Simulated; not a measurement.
One start relaxed at several levels (unnamed code in def2-TZVP; correlated levels with the program's default frozen cores; the program runs unrestricted): fluoromethane, multiplicity 3.

```xyz
5

C     -0.0659    -0.0306    -0.0071
F      1.2398    -0.1959    -0.1377
H     -0.3504    -0.1490     1.0511
H     -0.2851     1.0659    -0.2931
H     -0.5384    -0.6904    -0.6132
```
Charge 0, spin multiplicity 3.

MP2 started from a stationary point reached with r2SCANh/def2-TZVP; CCSD(T) started from a stationary point reached with r2SCANh/def2-TZVP. Bonds are judged by distance (1.2 times the sum of covalent radii, 1.32 for bridging hydrogen, 1.5 where pieces are held stiffly; atoms across a flat four-ring of two O, N, S or halogen bridges, and doubly bridged s-block atoms, are not joined).

The multiplicity alone is fixed; the levels may sit in different spatial states.

```json
[
 {"level": "r2SCANh", "first stationary point": "minimum of the loosely bound pieces", "lowering from it (kcal/mol)": "0.0", "final structure": "complex of CH2F + H (closest contact F···H 2.8 Å), [CH2]F.[H]", "point group": "Cs", "C–F bonds (Å)": "1.336", "C–H bonds (Å)": "1.080", "lowest mode (cm⁻¹)": "29", "rough cost (core-s, shared machine)": "100"},
 {"level": "CAM-B3LYP", "first stationary point": "very flat minimum (lowest mode 8 cm⁻¹; its symmetry is not resolved)", "lowering from it (kcal/mol)": "0.0", "final structure": "complex of CH2F + H (closest contact F···H 2.9 Å), [CH2]F.[H]", "point group": "C1", "C–F bonds (Å)": "1.334", "C–H bonds (Å)": "1.080", "lowest mode (cm⁻¹)": "8", "rough cost (core-s, shared machine)": "100"},
 {"level": "MP2", "first stationary point": "very flat minimum (lowest mode 19 cm⁻¹; its symmetry is not resolved)", "lowering from it (kcal/mol)": "0.0", "final structure": "separated CH2F + H (closest contact F···H 3.5 Å), [CH2]F.[H]", "point group": "Cs", "C–F bonds (Å)": "1.339", "C–H bonds (Å)": "1.079", "lowest mode (cm⁻¹)": "19", "rough cost (core-s, shared machine)": "200 (from a pre-relaxed start)"},
 {"level": "CCSD(T)", "first stationary point": "very flat minimum (lowest mode 10 cm⁻¹; its symmetry is not resolved)", "lowering from it (kcal/mol)": "0.0", "final structure": "separated CH2F + H (closest contact F···H 3.5 Å), [CH2]F.[H]", "point group": "C1", "C–F bonds (Å)": "1.341", "C–H bonds (Å)": "1.082", "lowest mode (cm⁻¹)": "10", "rough cost (core-s, shared machine)": "2000 (from a pre-relaxed start)"}
]
```

Which piece holds the spin is not read from the run. Distances between the pieces and their soft modes are only loosely converged.
r2SCANh: At this level the state lies 102.5 kcal/mol above the end found at multiplicity 1.
r2SCANh: At the end point <S²> = 2.01.
CAM-B3LYP: At this level the state lies 106.1 kcal/mol above the end found at multiplicity 1.
CAM-B3LYP: At the end point <S²> = 2.00.
MP2: At this level the state lies 104.7 kcal/mol above the end found at multiplicity 1.
MP2, CCSD(T): At the end point <S²> of the reference = 2.01.
CCSD(T): At this level the state lies 105.6 kcal/mol above the end found at multiplicity 1.
